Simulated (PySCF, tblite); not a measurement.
# C₄H₃Cl: diradical character, part 2 of 3

tblite 0.8.0 and PySCF 2.14.0. Atoms count from 0.

### 8 Diradical character: TPSS/def2-SVP, geometry of multiplicity 3

What the job is given:

```
{"job": {"kind": "bs", "xc": "TPSS", "basis": "def2-SVP", "rks": true, "grid": 2}, "charge": 0, "high_spin_multiplicity": 3}
C      2.037948    -0.042373     0.094007
C      0.678596     0.033828     0.036500
C     -0.572521     0.109916    -0.014422
C     -1.934868     0.177565    -0.072694
Cl    -2.896345    -1.204205    -0.432334
H      2.552462    -0.282121     1.030476
H      2.652779     0.130680    -0.795505
H     -2.499837     1.095534     0.104741
```

Level: TPSS/def2-SVP high-spin, broken-symmetry and restricted single points, gas phase.

Log:

```text
high-spin state, multiplicity 3
final grid: 72696 points
cycle   1  E = -614.0708367293  dE = -3.134e-02  |g| = 8.482e-02  |ddm| = 7.061e-01
cycle   2  E = -614.0665528507  dE =  4.284e-03  |g| = 1.237e-01  |ddm| = 2.577e-01
cycle   3  E = -614.0751367067  dE = -8.584e-03  |g| = 3.674e-02  |ddm| = 1.757e-01
cycle   4  E = -614.0757392694  dE = -6.026e-04  |g| = 1.870e-02  |ddm| = 5.080e-02
cycle   5  E = -614.0759470421  dE = -2.078e-04  |g| = 7.033e-03  |ddm| = 2.913e-02
cycle   6  E = -614.0759815699  dE = -3.453e-05  |g| = 1.738e-03  |ddm| = 1.112e-02
cycle   7  E = -614.0759827161  dE = -1.146e-06  |g| = 1.128e-03  |ddm| = 2.726e-03
cycle   8  E = -614.0759834508  dE = -7.346e-07  |g| = 3.922e-04  |ddm| = 1.615e-03
cycle   9  E = -614.0759835385  dE = -8.779e-08  |g| = 1.663e-04  |ddm| = 6.576e-04
cycle  10  E = -614.0759835579  dE = -1.933e-08  |g| = 6.134e-05  |ddm| = 3.068e-04
cycle  11  E = -614.0759835606  dE = -2.770e-09  |g| = 2.317e-05  |ddm| = 1.085e-04
converged SCF energy = -614.0759835606

broken-symmetry state, M_S = 0, start: spins of the second site flipped
final grid: 72696 points
cycle   1  E = -614.0772288437  dE = -5.751e-03  |g| = 1.961e-02  |ddm| = 1.661e-01
cycle   2  E = -614.0780366314  dE = -8.078e-04  |g| = 1.056e-02  |ddm| = 5.452e-02
cycle   3  E = -614.0781214636  dE = -8.483e-05  |g| = 1.394e-02  |ddm| = 3.775e-02
cycle   4  E = -614.0782491043  dE = -1.276e-04  |g| = 2.017e-03  |ddm| = 2.137e-02
cycle   5  E = -614.0782509232  dE = -1.819e-06  |g| = 1.192e-03  |ddm| = 3.917e-03
cycle   6  E = -614.0782516364  dE = -7.132e-07  |g| = 5.213e-04  |ddm| = 1.770e-03
cycle   7  E = -614.0782517723  dE = -1.359e-07  |g| = 2.810e-04  |ddm| = 8.173e-04
cycle   8  E = -614.0782518170  dE = -4.471e-08  |g| = 9.687e-05  |ddm| = 3.464e-04
cycle   9  E = -614.0782518227  dE = -5.668e-09  |g| = 3.427e-05  |ddm| = 1.407e-04
converged SCF energy = -614.0782518227

<S^2> high spin = 2.0169, broken symmetry = 1.0434
E(HS) - E(BS) = 497.83 cm-1
J_noodleman = -497.83 cm-1
J_unprojected = -248.91 cm-1
J_yamaguchi = -511.37 cm-1

restricted closed-shell singlet
final grid: 72696 points
cycle   1  E = -613.3012219337  dE =  6.670e-01  |g| = 1.422e+00  |ddm| = 2.403e+00
cycle   2  E = -601.7964119121  dE =  1.150e+01  |g| = 4.770e+00  |ddm| = 1.229e+01
cycle   3  E = -613.5097421557  dE = -1.171e+01  |g| = 1.342e+00  |ddm| = 1.193e+01
cycle   4  E = -613.7621851058  dE = -2.524e-01  |g| = 8.496e-01  |ddm| = 1.673e+00
cycle   5  E = -613.9408791021  dE = -1.787e-01  |g| = 4.515e-01  |ddm| = 2.329e+00
cycle   6  E = -613.8783775408  dE =  6.250e-02  |g| = 6.616e-01  |ddm| = 2.275e+00
cycle   7  E = -613.9446968913  dE = -6.632e-02  |g| = 5.123e-01  |ddm| = 4.376e-01
cycle   8  E = -613.9976022306  dE = -5.291e-02  |g| = 3.522e-01  |ddm| = 2.660e-01
cycle   9  E = -613.8812561387  dE =  1.163e-01  |g| = 5.817e-01  |ddm| = 2.231e+00
cycle  10  E = -613.8810997768  dE =  1.564e-04  |g| = 5.950e-01  |ddm| = 7.763e-02
cycle  11  E = -613.8818335008  dE = -7.337e-04  |g| = 5.930e-01  |ddm| = 1.957e-02
cycle  12  E = -613.9140039508  dE = -3.217e-02  |g| = 5.211e-01  |ddm| = 1.470e-01
cycle  13  E = -613.9926828574  dE = -7.868e-02  |g| = 3.466e-01  |ddm| = 2.233e+00
cycle  14  E = -613.9212950480  dE =  7.139e-02  |g| = 4.854e-01  |ddm| = 2.227e+00
cycle  15  E = -614.0131980788  dE = -9.190e-02  |g| = 2.759e-01  |ddm| = 2.189e+00
cycle  16  E = -613.9773031544  dE =  3.589e-02  |g| = 4.131e-01  |ddm| = 3.881e-01
cycle  17  E = -613.9639488489  dE =  1.335e-02  |g| = 4.545e-01  |ddm| = 6.703e-02
cycle  18  E = -613.9961067608  dE = -3.216e-02  |g| = 3.396e-01  |ddm| = 1.786e-01
cycle  19  E = -613.9142364841  dE =  8.187e-02  |g| = 5.031e-01  |ddm| = 2.234e+00
cycle  20  E = -613.8625495087  dE =  5.169e-02  |g| = 6.524e-01  |ddm| = 2.183e-01
cycle  21  E = -613.8583480594  dE =  4.201e-03  |g| = 6.534e-01  |ddm| = 3.633e-02
cycle  22  E = -613.9052513514  dE = -4.690e-02  |g| = 5.312e-01  |ddm| = 1.746e-01
cycle  23  E = -614.0284834011  dE = -1.232e-01  |g| = 2.151e-01  |ddm| = 1.339e+00
cycle  24  E = -613.9184315946  dE =  1.101e-01  |g| = 4.869e-01  |ddm| = 1.304e+00
cycle  25  E = -614.0054814059  dE = -8.705e-02  |g| = 3.107e-01  |ddm| = 2.234e+00
cycle  26  E = -614.0022912571  dE =  3.190e-03  |g| = 3.206e-01  |ddm| = 1.250e-01
cycle  27  E = -614.0074906771  dE = -5.199e-03  |g| = 2.994e-01  |ddm| = 5.729e-02
cycle  28  E = -613.9161740879  dE =  9.132e-02  |g| = 5.056e-01  |ddm| = 2.224e+00
cycle  29  E = -613.9025539091  dE =  1.362e-02  |g| = 5.528e-01  |ddm| = 9.664e-02
cycle  30  E = -613.9130217902  dE = -1.047e-02  |g| = 5.135e-01  |ddm| = 8.144e-02
cycle  31  E = -613.9202426252  dE = -7.221e-03  |g| = 4.951e-01  |ddm| = 6.097e-02
cycle  32  E = -614.0057501198  dE = -8.551e-02  |g| = 3.076e-01  |ddm| = 9.855e-01
cycle  33  E = -613.9152313610  dE =  9.052e-02  |g| = 5.073e-01  |ddm| = 1.026e+00
cycle  34  E = -613.9120623769  dE =  3.169e-03  |g| = 5.095e-01  |ddm| = 8.374e-02
cycle  35  E = -613.8959864487  dE =  1.608e-02  |g| = 5.413e-01  |ddm| = 1.897e-01
SCF not converged, last energy = -613.8959864487
restart with level shift 0.3
final grid: 72696 points
cycle   1  E = -613.9746958989  dE = -6.513e-03  |g| = 4.913e-01  |ddm| = 1.001e+00
cycle   2  E = -613.9646848985  dE =  1.001e-02  |g| = 5.145e-01  |ddm| = 9.211e-01
cycle   3  E = -614.0249423037  dE = -6.026e-02  |g| = 1.832e-01  |ddm| = 3.279e-01
cycle   4  E = -614.0347179439  dE = -9.776e-03  |g| = 5.866e-02  |ddm| = 1.388e-01
cycle   5  E = -614.0361025902  dE = -1.385e-03  |g| = 1.689e-02  |ddm| = 6.143e-02
cycle   6  E = -614.0362479291  dE = -1.453e-04  |g| = 1.008e-02  |ddm| = 2.492e-02
cycle   7  E = -614.0362985671  dE = -5.064e-05  |g| = 6.831e-03  |ddm| = 1.385e-02
cycle   8  E = -614.0363249216  dE = -2.635e-05  |g| = 4.437e-03  |ddm| = 9.840e-03
cycle   9  E = -614.0363419428  dE = -1.702e-05  |g| = 3.223e-03  |ddm| = 8.386e-03
cycle  10  E = -614.0363585321  dE = -1.659e-05  |g| = 2.602e-03  |ddm| = 8.535e-03
...
cycle  60  E = -614.0498615101  dE = -2.242e-04  |g| = 6.969e-03  |ddm| = 2.758e-02
cycle  61  E = -614.0499213149  dE = -5.980e-05  |g| = 5.077e-03  |ddm| = 1.651e-02
cycle  62  E = -614.0499457975  dE = -2.448e-05  |g| = 5.216e-03  |ddm| = 1.361e-02
cycle  63  E = -614.0499141192  dE =  3.168e-05  |g| = 1.357e-02  |ddm| = 1.096e-02
cycle  64  E = -614.0499548651  dE = -4.075e-05  |g| = 8.537e-03  |ddm| = 8.724e-03
cycle  65  E = -614.0499390290  dE =  1.584e-05  |g| = 1.230e-02  |ddm| = 6.351e-03
cycle  66  E = -614.0499390527  dE = -2.376e-08  |g| = 1.289e-02  |ddm| = 4.002e-03
cycle  67  E = -614.0499657187  dE = -2.667e-05  |g| = 1.007e-02  |ddm| = 5.235e-03
cycle  68  E = -614.0500086297  dE = -4.291e-05  |g| = 2.752e-03  |ddm| = 1.117e-02
cycle  69  E = -614.0500191347  dE = -1.050e-05  |g| = 1.912e-03  |ddm| = 6.717e-03
cycle  70  E = -614.0500250755  dE = -5.941e-06  |g| = 1.877e-03  |ddm| = 5.293e-03
SCF not converged, last energy = -614.0500250755
```

Wall time 60 s (1 thread of Arm Neoverse V1, shared host); peak memory 0.39 GiB.

The closed-shell SCF did not converge, so its energy is left aside; the high-spin and broken-symmetry states did.

Key values:

```csv
quantity,value
J (Yamaguchi),-511 cm⁻¹
"low less high spin, projected",-2.9 kcal/mol
```

### 9 Diradical character: r2SCAN/def2-SVP in water, geometry of multiplicity 3

Settings changed since step 8:

```diff
@@ -1,2 +1,2 @@
-{"job": {"kind": "bs", "xc": "TPSS", "basis": "def2-SVP", "rks": true, "grid": 2}, "charge": 0, "high_spin_multiplicity": 3}
+{"job": {"kind": "bs", "xc": "r2SCAN", "basis": "def2-SVP", "rks": true, "grid": 2, "solvent": "water"}, "charge": 0, "high_spin_multiplicity": 3}
 C      2.037948    -0.042373     0.094007
```

Method: r2SCAN/def2-SVP high-spin, broken-symmetry and restricted single points, IEF-PCM water.

Log:

```text
high-spin state, multiplicity 3
coarse grid: 34456 points
cycle   1  E = -613.8740779249  dE =  4.836e-01  |g| = 1.952e-01  |ddm| = 2.466e+00
cycle   2  E = -613.8586055828  dE =  1.547e-02  |g| = 2.606e-01  |ddm| = 5.092e-01
cycle   3  E = -613.8965041321  dE = -3.790e-02  |g| = 9.307e-02  |ddm| = 3.485e-01
cycle   4  E = -613.9010152805  dE = -4.511e-03  |g| = 3.516e-02  |ddm| = 1.132e-01
cycle   5  E = -613.9016224668  dE = -6.072e-04  |g| = 2.093e-02  |ddm| = 5.402e-02
cycle   6  E = -613.9018836434  dE = -2.612e-04  |g| = 6.455e-03  |ddm| = 2.647e-02
cycle   7  E = -613.9019106280  dE = -2.698e-05  |g| = 2.285e-03  |ddm| = 1.107e-02
cycle   8  E = -613.9019145523  dE = -3.924e-06  |g| = 4.971e-04  |ddm| = 4.149e-03
final grid: 72696 points
cycle   9  E = -613.9041761847  dE = -1.511e-06  |g| = 1.059e-03  |ddm| = 5.668e-03
cycle  10  E = -613.9041754401  dE =  7.446e-07  |g| = 1.542e-03  |ddm| = 2.936e-03
cycle  11  E = -613.9041767369  dE = -1.297e-06  |g| = 2.818e-04  |ddm| = 1.758e-03
cycle  12  E = -613.9041767762  dE = -3.938e-08  |g| = 1.185e-04  |ddm| = 3.755e-04
cycle  13  E = -613.9041767826  dE = -6.348e-09  |g| = 6.671e-05  |ddm| = 1.711e-04
converged SCF energy = -613.9041767826

broken-symmetry state, M_S = 0, start: spins of the second site flipped
final grid: 72696 points
cycle   1  E = -613.9056910226  dE = -8.960e-03  |g| = 2.660e-02  |ddm| = 2.485e-01
cycle   2  E = -613.9072576197  dE = -1.567e-03  |g| = 1.445e-02  |ddm| = 8.005e-02
cycle   3  E = -613.9075675064  dE = -3.099e-04  |g| = 1.813e-02  |ddm| = 5.654e-02
cycle   4  E = -613.9077748831  dE = -2.074e-04  |g| = 4.512e-03  |ddm| = 2.654e-02
cycle   5  E = -613.9077856762  dE = -1.079e-05  |g| = 2.214e-03  |ddm| = 7.205e-03
cycle   6  E = -613.9077887128  dE = -3.037e-06  |g| = 9.244e-04  |ddm| = 3.258e-03
cycle   7  E = -613.9077891774  dE = -4.645e-07  |g| = 2.339e-04  |ddm| = 1.306e-03
cycle   8  E = -613.9077892154  dE = -3.803e-08  |g| = 1.233e-04  |ddm| = 3.941e-04
cycle   9  E = -613.9077892276  dE = -1.217e-08  |g| = 3.508e-05  |ddm| = 2.447e-04
cycle  10  E = -613.9077892282  dE = -6.238e-10  |g| = 1.817e-05  |ddm| = 5.465e-05
converged SCF energy = -613.9077892282

<S^2> high spin = 2.0380, broken symmetry = 1.0758
E(HS) - E(BS) = 792.84 cm-1
J_noodleman = -792.84 cm-1
J_unprojected = -396.42 cm-1
J_yamaguchi = -824.05 cm-1

restricted closed-shell singlet
final grid: 72696 points
cycle   1  E = -613.3915530525  dE =  4.166e-01  |g| = 1.204e+00  |ddm| = 2.282e+00
cycle   2  E = -612.2346330842  dE =  1.157e+00  |g| = 2.282e+00  |ddm| = 3.163e+00
cycle   3  E = -613.7296547723  dE = -1.495e+00  |g| = 7.109e-01  |ddm| = 2.111e+00
cycle   4  E = -613.7891458179  dE = -5.949e-02  |g| = 4.765e-01  |ddm| = 7.226e-01
cycle   5  E = -613.7256914232  dE =  6.345e-02  |g| = 5.857e-01  |ddm| = 2.229e+00
cycle   6  E = -613.8253577269  dE = -9.967e-02  |g| = 3.423e-01  |ddm| = 2.223e+00
cycle   7  E = -613.8365473485  dE = -1.119e-02  |g| = 2.900e-01  |ddm| = 1.377e-01
cycle   8  E = -613.7596636663  dE =  7.688e-02  |g| = 4.809e-01  |ddm| = 2.211e+00
cycle   9  E = -613.8458318483  dE = -8.617e-02  |g| = 2.293e-01  |ddm| = 2.215e+00
cycle  10  E = -613.7492752514  dE =  9.656e-02  |g| = 5.150e-01  |ddm| = 2.213e+00
cycle  11  E = -613.7531872669  dE = -3.912e-03  |g| = 5.019e-01  |ddm| = 1.762e-02
cycle  12  E = -613.8345201709  dE = -8.133e-02  |g| = 2.947e-01  |ddm| = 2.210e+00
cycle  13  E = -613.8334509702  dE =  1.069e-03  |g| = 3.053e-01  |ddm| = 3.576e-02
cycle  14  E = -613.8398656050  dE = -6.415e-03  |g| = 2.661e-01  |ddm| = 6.483e-02
cycle  15  E = -613.8404051662  dE = -5.396e-04  |g| = 2.641e-01  |ddm| = 4.442e-02
cycle  16  E = -613.8406265899  dE = -2.214e-04  |g| = 2.596e-01  |ddm| = 5.443e-02
cycle  17  E = -613.7613833049  dE =  7.924e-02  |g| = 4.757e-01  |ddm| = 2.202e+00
cycle  18  E = -613.7907791161  dE = -2.940e-02  |g| = 4.038e-01  |ddm| = 5.122e-01
cycle  19  E = -613.7327677310  dE =  5.801e-02  |g| = 5.686e-01  |ddm| = 6.324e-01
cycle  20  E = -613.7253425143  dE =  7.425e-03  |g| = 5.906e-01  |ddm| = 2.421e-02
cycle  21  E = -613.8330564720  dE = -1.077e-01  |g| = 3.189e-01  |ddm| = 2.216e+00
cycle  22  E = -613.8130097918  dE =  2.005e-02  |g| = 4.044e-01  |ddm| = 1.470e-01
cycle  23  E = -613.8560162132  dE = -4.301e-02  |g| = 1.694e-01  |ddm| = 1.620e+00
cycle  24  E = -613.8626146866  dE = -6.598e-03  |g| = 1.165e-01  |ddm| = 9.707e-01
cycle  25  E = -613.8376019749  dE =  2.501e-02  |g| = 2.660e-01  |ddm| = 1.241e+00
cycle  26  E = -613.7768814479  dE =  6.072e-02  |g| = 4.418e-01  |ddm| = 8.062e-01
cycle  27  E = -613.7987907961  dE = -2.191e-02  |g| = 3.884e-01  |ddm| = 3.056e-01
cycle  28  E = -613.8578861350  dE = -5.910e-02  |g| = 1.542e-01  |ddm| = 1.743e+00
cycle  29  E = -613.7729386175  dE =  8.495e-02  |g| = 4.501e-01  |ddm| = 1.948e+00
cycle  30  E = -613.7729855709  dE = -4.695e-05  |g| = 4.497e-01  |ddm| = 9.017e-03
cycle  31  E = -613.8601575138  dE = -8.717e-02  |g| = 1.390e-01  |ddm| = 1.224e+00
cycle  32  E = -613.8658460622  dE = -5.689e-03  |g| = 7.979e-02  |ddm| = 1.904e-01
cycle  33  E = -613.8676358897  dE = -1.790e-03  |g| = 4.723e-02  |ddm| = 1.053e-01
cycle  34  E = -613.8680797402  dE = -4.439e-04  |g| = 3.454e-02  |ddm| = 3.962e-02
cycle  35  E = -613.8685775888  dE = -4.978e-04  |g| = 6.675e-03  |ddm| = 9.204e-02
SCF not converged, last energy = -613.8685775888
restart with level shift 0.3
final grid: 72696 points
cycle   1  E = -613.8301859301  dE = -2.205e-02  |g| = 3.546e-01  |ddm| = 7.187e-01
cycle   2  E = -613.8384816099  dE = -8.296e-03  |g| = 2.906e-01  |ddm| = 6.003e-01
cycle   3  E = -613.8586758851  dE = -2.019e-02  |g| = 8.125e-02  |ddm| = 2.190e-01
cycle   4  E = -613.8607826106  dE = -2.107e-03  |g| = 1.685e-02  |ddm| = 7.052e-02
cycle   5  E = -613.8609533641  dE = -1.708e-04  |g| = 8.696e-03  |ddm| = 2.930e-02
cycle   6  E = -613.8610075989  dE = -5.423e-05  |g| = 4.885e-03  |ddm| = 1.646e-02
cycle   7  E = -613.8610247845  dE = -1.719e-05  |g| = 3.287e-03  |ddm| = 9.792e-03
cycle   8  E = -613.8610323334  dE = -7.549e-06  |g| = 2.427e-03  |ddm| = 6.225e-03
cycle   9  E = -613.8610372736  dE = -4.940e-06  |g| = 1.777e-03  |ddm| = 4.689e-03
cycle  10  E = -613.8610413712  dE = -4.098e-06  |g| = 1.390e-03  |ddm| = 4.210e-03
...
cycle  60  E = -613.8685878453  dE = -9.076e-06  |g| = 3.922e-03  |ddm| = 6.258e-03
cycle  61  E = -613.8685933190  dE = -5.474e-06  |g| = 2.208e-03  |ddm| = 4.168e-03
cycle  62  E = -613.8685954052  dE = -2.086e-06  |g| = 1.263e-03  |ddm| = 2.705e-03
cycle  63  E = -613.8685962146  dE = -8.094e-07  |g| = 7.856e-04  |ddm| = 1.750e-03
cycle  64  E = -613.8685965524  dE = -3.378e-07  |g| = 5.476e-04  |ddm| = 1.169e-03
cycle  65  E = -613.8685967276  dE = -1.752e-07  |g| = 3.817e-04  |ddm| = 8.222e-04
cycle  66  E = -613.8685968222  dE = -9.460e-08  |g| = 2.796e-04  |ddm| = 6.062e-04
cycle  67  E = -613.8685968742  dE = -5.197e-08  |g| = 2.471e-04  |ddm| = 4.626e-04
cycle  68  E = -613.8685969131  dE = -3.897e-08  |g| = 1.856e-04  |ddm| = 3.728e-04
cycle  69  E = -613.8685969408  dE = -2.765e-08  |g| = 1.462e-04  |ddm| = 3.183e-04
cycle  70  E = -613.8685969615  dE = -2.068e-08  |g| = 1.218e-04  |ddm| = 2.761e-04
SCF not converged, last energy = -613.8685969615
```

Wall time 39 s (1 thread of Arm Neoverse V1, shared host); peak memory 0.52 GiB.

The closed-shell SCF did not converge, so its energy is left aside; the high-spin and broken-symmetry states did.

From this job:

```
                     quantity          value
                J (Yamaguchi)      -824 cm⁻¹
low less high spin, projected  -4.8 kcal/mol
```

### 10 Diradical character: CASSCF and SC-NEVPT2/def2-SVP (6,6), geometry of multiplicity 3

Settings changed since step 9:

```diff
@@ -1,2 +1,2 @@
-{"job": {"kind": "bs", "xc": "r2SCAN", "basis": "def2-SVP", "rks": true, "grid": 2, "solvent": "water"}, "charge": 0, "high_spin_multiplicity": 3}
+{"job": {"kind": "cas", "basis": "def2-SVP", "active": "natural", "max": 8, "orbitals": "high"}, "charge": 0, "high_spin_multiplicity": 3}
 C      2.037948    -0.042373     0.094007
```

Level: CASSCF and SC-NEVPT2/def2-SVP spin states, gas phase.

Log:

```text
start orbitals: natural orbitals of the high-spin HF determinant (converged)
active space: 6 electrons in 6 orbitals, 19 closed; orbitals optimised for multiplicities 3
macro   0  E = -612.3750556188  dE =  0.000e+00  |g| = 7.355e-02
macro   1  E = -612.3781586596  dE = -3.103e-03  |g| = 2.985e-02
macro   2  E = -612.3786219501  dE = -4.633e-04  |g| = 8.516e-03
macro   3  E = -612.3786327363  dE = -1.079e-05  |g| = 2.834e-03
macro   4  E = -612.3786343721  dE = -1.636e-06  |g| = 6.857e-04
macro   5  E = -612.3786344383  dE = -6.618e-08  |g| = 2.351e-04
CASSCF converged, mean energy = -612.3786344383
2S+1 = 3  root 0  E(CAS) = -612.37863444  E(NEVPT2) = -612.93087947  occupations 1.932 1.930 1.002 1.001 0.068 0.066
2S+1 = 3  root 1  E(CAS) = -612.21693650  E(NEVPT2) = -612.78735662  occupations 1.877 1.554 1.187 1.041 0.259 0.083
2S+1 = 1  root 0  E(CAS) = -612.38209335  E(NEVPT2) = -612.93627352  occupations 1.927 1.925 1.004 0.999 0.074 0.072
2S+1 = 1  root 1  E(CAS) = -612.27821976  E(NEVPT2) = -612.87569794  occupations 1.943 1.836 1.713 0.379 0.086 0.043
2S+1 = 1  root 2  E(CAS) = -612.25644216  E(NEVPT2) = -612.85623139  occupations 1.963 1.847 1.702 0.380 0.076 0.032
D(spin-spin) = -0.3294 cm-1, E/D = 0.002
D(spin-orbit) = 0.0181 cm-1, D(total) = -0.3265 cm-1, E/D = 0.014
```

It took 2.6 s on 1 thread of Arm Neoverse V1, shared host; peak memory 0.52 GiB.


[end of part 2 of 3]
